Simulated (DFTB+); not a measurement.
**C5H10O (3-methyl-2-butanone): DFTB2-D4**

Aim: the energy change on altering one bond length of C5H10O (3-methyl-2-butanone) at DFTB2-D4, from 2 runs. 

Program for the calculation: DFTB+ 25.1.

12 further runs of the same task are left out: 1 that didn't finish, 11 set aside as unsound or not needed.

## 1. The structure to begin with

C5H10O has 16 atoms, charge 0, and is taken as a singlet. SMILES: `CC(=O)C(C)C`. The shape is that of a GFN2-xTB optimisation. This is one conformer, not always the lowest.

Bond lengths: C1–C2 1.507 Å, C2–O3 1.206 Å, C2–C4 1.522 Å, C4–C5 1.533 Å, C4–C6 1.526 Å, C1–H7 1.089 Å, C1–H8 1.086 Å, C1–H9 1.087 Å, C4–H10 1.095 Å, C5–H11 1.088 Å, C5–H12 1.088 Å, C5–H13 1.088 Å, C6–H14 1.087 Å, C6–H15 1.088 Å, C6–H16 1.088 Å. Some angles: C1–C2–O3 122.1°, C1–C2–C4 116.7°, O3–C2–C4 121.2°, C2–C4–C5 108.3°, C2–C4–C6 113.4°, C5–C4–C6 111.0°, C2–C1–H7 108.9°, C2–C1–H8 111.1°, C2–C1–H9 109.7°, C2–C4–H10 106.6°.

## 2. Energy and forces at DFTB2-D4

dftb_in.hsd

```
# DFTB2 energy and gradient
Geometry = GenFormat {
  16 C
  C O H
     1  1     -0.641400     -1.174370      1.312420
     2  1      0.642080     -0.470550      0.955270
     3  2      1.675370     -0.686750      1.537590
     4  1      0.580300      0.517820     -0.200140
     5  1      0.656640     -0.269570     -1.512890
     6  1     -0.656860      1.411400     -0.169490
     7  3     -1.286930     -0.479480      1.846740
     8  3     -1.163670     -1.512170      0.421950
     9  3     -0.427480     -2.020340      1.960510
    10  3      1.476970      1.142770     -0.125940
    11  3      1.534430     -0.911680     -1.521010
    12  3     -0.227850     -0.888360     -1.647130
    13  3      0.723450      0.418070     -2.352900
    14  3     -1.565790      0.833780     -0.317020
    15  3     -0.592820      2.149090     -0.966340
    16  3     -0.726440      1.940360      0.778370
}

Hamiltonian = DFTB {
  SCC = Yes
  SlaterKosterFiles = Type2FileNames {
    Prefix = "slakos/"
    Separator = ""
    Suffix = ".spl"
    LowerCaseTypeName = Yes
  }
  MaxAngularMomentum = {
    C = "p"
    O = "p"
    H = "s"
  }
  Charge = 0
  SCCTolerance = 1e-08
  MaxSCCIterations = 300
  Filling = Fermi {
    Temperature [K] = 300
  }
  SpinPolarisation = Colinear {
    UnpairedElectrons = 0
  }
  SpinConstants = {
    ShellResolvedSpin = No
    C = -0.023
    O = -0.028
    H = -0.072
  }
  Dispersion = DftD4 {
    s6 = 1.0
    s8 = 1.2916225
    s9 = 0.0
    a1 = 0.5965326
    a2 = 4.8778602
  }
}

Analysis = {
  PrintForces = Yes
}

Options = {
  WriteResultsTag = Yes
}

InputVersion = 25.1
```

Command:

```console
$ dftb+ > run.log
```

The program printed:

```text
|  DFTB+ development version (commit: a23bfb2)

Reading input file 'dftb_in.hsd'
Parser version: 14

--------------------------------------------------------------------------------
Reading SK-files:
./slakos/cc.spl
./slakos/co.spl
./slakos/ch.spl
./slakos/oo.spl
./slakos/oh.spl
./slakos/hh.spl
Done.

Processed input in HSD format written to 'dftb_pin.hsd'

[... 43 lines left out ...]
 iSCC Total electronic   Diff electronic      SCC error
    1   -0.15970211E+02    0.00000000E+00    0.50420034E+00
    2   -0.15944352E+02   -0.15970211E+02    0.38514926E+00
    3   -0.15987734E+02    0.25858785E-01    0.19501195E+00
[... 10 lines of this table left out ...]
   14   -0.16001891E+02   -0.35527137E-14    0.47706040E-08

Total Energy:                      -15.6919305924 H         -426.9992 eV
Extrapolated to 0K:                -15.6919305924 H         -426.9992 eV
Total Mermin free energy:          -15.6919305924 H         -426.9992 eV
Force related energy:              -15.6919305924 H         -426.9992 eV

--------------------------------------------------------------------------------
--------------------------------------------------------------------------------
SCC                                    +       0.01 ( 83.7%)       0.03 ( 89.3%)
--------------------------------------------------------------------------------
Missing                                +       0.00 ( 16.3%)       0.00 ( 10.7%)
Total                                  =       0.02 (100.0%)       0.03 (100.0%)
--------------------------------------------------------------------------------
```

detailed.out:

```text
Fermi distribution function

Calculation with static geometry

********************************************************************************
 iSCC Total electronic   Diff electronic      SCC error
   14   -0.16001891E+02   -0.35527137E-14    0.47706040E-08
********************************************************************************

 Total charge:     0.00000000

 Atomic gross charges (e)
 Atom           Charge
    1      -0.24816449
    2       0.35329038
    3      -0.35525731
    4      -0.06454818
    5      -0.18484561
    6      -0.18982138
    7       0.08179413
    8       0.07549015
    9       0.08525809
   10       0.06717175
   11       0.06836439
   12       0.05894638
   13       0.06426862
   14       0.06094870
   15       0.06507653
   16       0.06202786

[... 166 lines left out ...]
Band energy:                        -7.7055433181 H         -209.6785 eV
[... 7 lines left out ...]
Band energy:                        -7.7055433181 H         -209.6785 eV
[... 5 lines left out ...]
Energy H0:                         -16.0198995200 H         -435.9236 eV
Energy SCC:                          0.0180085811 H            0.4900 eV
Energy SPIN:                         0.0000000000 H            0.0000 eV
Total Electronic energy:           -16.0018909389 H         -435.4336 eV
Repulsive energy:                    0.3156025918 H            8.5880 eV
Dispersion energy:                  -0.0056422453 H           -0.1535 eV
Total energy:                      -15.6919305924 H         -426.9992 eV
Extrapolated to 0:                 -15.6919305924 H         -426.9992 eV
Total Mermin free energy:          -15.6919305924 H         -426.9992 eV
Force related energy:              -15.6919305924 H         -426.9992 eV

Non-constrained calculation

SCC converged

Total Forces
    1      0.004342175873     -0.000332988735      0.003443120518
    2     -0.000323310024     -0.000116996588      0.000977786065
    3      0.001911590138     -0.000540901900      0.001445240339
[... 12 lines of this table left out ...]
   16     -0.001117829912      0.002862096086      0.005221941203

Maximal derivative component:        0.131585E-01 au

Dipole moment:   -0.78380770    0.17386402   -0.48061563 au
Dipole moment:   -1.99224061    0.44191829   -1.22160317 Debye
```

Run time: 0.08 s. Hardware: 1 thread of Intel Xeon Platinum 8488C (Sapphire Rapids), shared host.

## 3. The distorted shape, same level

dftb_in.hsd

```
# DFTB2 energy and gradient
Geometry = {
  TypeNames = {
    "C" "O" "H"
  }
  TypesAndCoordinates [Angstrom] = {
    1 -0.705571 -0.920600 1.118009
    1 0.577909 -0.216780 0.760859
    2 1.611199 -0.432980 1.343179
    1 0.516129 0.771590 -0.394551
    1 0.592469 -0.015800 -1.707301
    1 -0.721031 1.665170 -0.363901
    3 -1.351101 -0.225710 1.652329
    3 -1.227841 -1.258400 0.227539
    3 -0.427480 -2.020340 1.960510
    3 1.412799 1.396540 -0.320351
    3 1.470259 -0.657910 -1.715421
    3 -0.292021 -0.634590 -1.841541
    3 0.659279 0.671840 -2.547311
    3 -1.629961 1.087550 -0.511431
    3 -0.656991 2.402860 -1.160751
    3 -0.790611 2.194130 0.583959
  }
}

Hamiltonian = DFTB {
  SCC = Yes
  SlaterKosterFiles = Type2FileNames {
    Prefix = "slakos/"
    Separator = ""
    Suffix = ".spl"
    LowerCaseTypeName = Yes
  }
  MaxAngularMomentum = {
    C = "p"
    O = "p"
    H = "s"
  }
  SCCTolerance = 1e-08
  MaxSCCIterations = 300
  Filling = Fermi {
    Temperature [K] = 300
  }
  SpinPolarisation = Colinear {
    UnpairedElectrons = 0
  }
  SpinConstants = {
    ShellResolvedSpin = No
    C = -0.023
    O = -0.028
    H = -0.072
  }
  Dispersion = DftD4 {
    s6 = 1.0
    s8 = 1.2916225
    s9 = 0.0
    a1 = 0.5965326
    a2 = 4.8778602
  }
}

Analysis = {
  PrintForces = Yes
}

Options = {
  WriteResultsTag = Yes
}

InputVersion = 25.1
```

Command:

```console
$ dftb+ > run.log
```

The program printed:

```text
|  DFTB+ development version (commit: a23bfb2)

Reading input file 'dftb_in.hsd'
Parser version: 14

--------------------------------------------------------------------------------
Reading SK-files:
./slakos/cc.spl
./slakos/co.spl
./slakos/ch.spl
./slakos/oo.spl
./slakos/oh.spl
./slakos/hh.spl
Done.

Processed input in HSD format written to 'dftb_pin.hsd'

[... 43 lines left out ...]
 iSCC Total electronic   Diff electronic      SCC error
    1   -0.15916923E+02    0.00000000E+00    0.49012472E+00
    2   -0.15886347E+02   -0.15916923E+02    0.39261403E+00
    3   -0.15934782E+02    0.30576024E-01    0.19656103E+00
[... 11 lines of this table left out ...]
   15   -0.15949751E+02   -0.17763568E-14    0.12596963E-08

Total Energy:                      -15.6572364866 H         -426.0551 eV
Extrapolated to 0K:                -15.6572364866 H         -426.0551 eV
Total Mermin free energy:          -15.6572364866 H         -426.0551 eV
Force related energy:              -15.6572364866 H         -426.0551 eV

--------------------------------------------------------------------------------
--------------------------------------------------------------------------------
SCC                                    +       0.02 ( 85.8%)       0.04 ( 92.5%)
--------------------------------------------------------------------------------
Missing                                +       0.00 ( 14.2%)       0.00 (  7.5%)
Total                                  =       0.03 (100.0%)       0.04 (100.0%)
--------------------------------------------------------------------------------
```

detailed.out:

```text
Fermi distribution function

Calculation with static geometry

********************************************************************************
 iSCC Total electronic   Diff electronic      SCC error
   15   -0.15949751E+02   -0.17763568E-14    0.12596963E-08
********************************************************************************

 Total charge:    -0.00000000

 Atomic gross charges (e)
 Atom           Charge
    1      -0.21406910
    2       0.35315518
    3      -0.35157606
    4      -0.06284901
    5      -0.18537434
    6      -0.19069807
    7       0.08615233
    8       0.08026082
    9       0.03312848
   10       0.06860794
   11       0.06936011
   12       0.05928280
   13       0.06498501
   14       0.06094233
   15       0.06602234
   16       0.06266925

[... 166 lines left out ...]
Band energy:                        -7.7011791356 H         -209.5597 eV
[... 7 lines left out ...]
Band energy:                        -7.7011791356 H         -209.5597 eV
[... 5 lines left out ...]
Energy H0:                         -15.9677285080 H         -434.5040 eV
Energy SCC:                          0.0179774700 H            0.4892 eV
Energy SPIN:                         0.0000000000 H            0.0000 eV
Total Electronic energy:           -15.9497510380 H         -434.0148 eV
Repulsive energy:                    0.2983022853 H            8.1172 eV
Dispersion energy:                  -0.0057877340 H           -0.1575 eV
Total energy:                      -15.6572364866 H         -426.0551 eV
Extrapolated to 0:                 -15.6572364866 H         -426.0551 eV
Total Mermin free energy:          -15.6572364866 H         -426.0551 eV
Force related energy:              -15.6572364866 H         -426.0551 eV

Non-constrained calculation

SCC converged

Total Forces
    1      0.024562882159     -0.067436824719      0.054568024370
    2      0.000254815942     -0.005834442845      0.005926106677
    3      0.002897663039      0.000654517672      0.000727235929
[... 12 lines of this table left out ...]
   16     -0.001119528098      0.002856258272      0.005194420162

Maximal derivative component:        0.729688E-01 au

Dipole moment:   -0.78049940    0.26626157   -0.55461629 au
Dipole moment:   -1.98383176    0.67676945   -1.40969411 Debye
```

Wall time 0.1 s (1 thread of Intel Xeon Platinum 8488C (Sapphire Rapids), shared host).

## 4. Results

Level: DFTB2-D4.

| quantity | value |
| --- | --- |
| first shape: total energy | -15.69193 Eh |
| first shape: dipole moment | 2.38 D |
| first shape: HOMO energy | -5.57 eV |
| first shape: LUMO energy | -1.07 eV |
| first shape: HOMO–LUMO gap | 4.49 eV |
| first shape: dispersion energy | -14.81 kJ/mol |
| first shape: largest force on an atom | 0.786 eV/Å |
| distorted shape: total energy | -15.65724 Eh |
| distorted shape: dipole moment | 2.53 D |
| distorted shape: HOMO energy | -5.60 eV |
| distorted shape: LUMO energy | -1.14 eV |
| distorted shape: HOMO–LUMO gap | 4.46 eV |
| distorted shape: dispersion energy | -15.20 kJ/mol |
| distorted shape: largest force on an atom | 4.847 eV/Å |
| energy change with the C1–H9 bond stretched from 1.087 to 1.413 Å | 0.944 eV |

What this shows: With the C1–H9 bond stretched from 1.087 to 1.413 Å the energy rises by 0.94 eV (91.1 kJ/mol). The first shape isn't relaxed at this level, so the change isn't measured from a minimum. The largest force (first shape) is 0.79 eV/Å: the shape isn't a stationary point for this species at this level. The dipole (first shape) comes from point charges on the atoms alone, without atomic dipoles, so it is partial. The dipole (distorted shape) comes from point charges on the atoms alone, without atomic dipoles, so it is partial. Mulliken charges (distorted shape) run from -0.35 on O3 to +0.35 on C2.
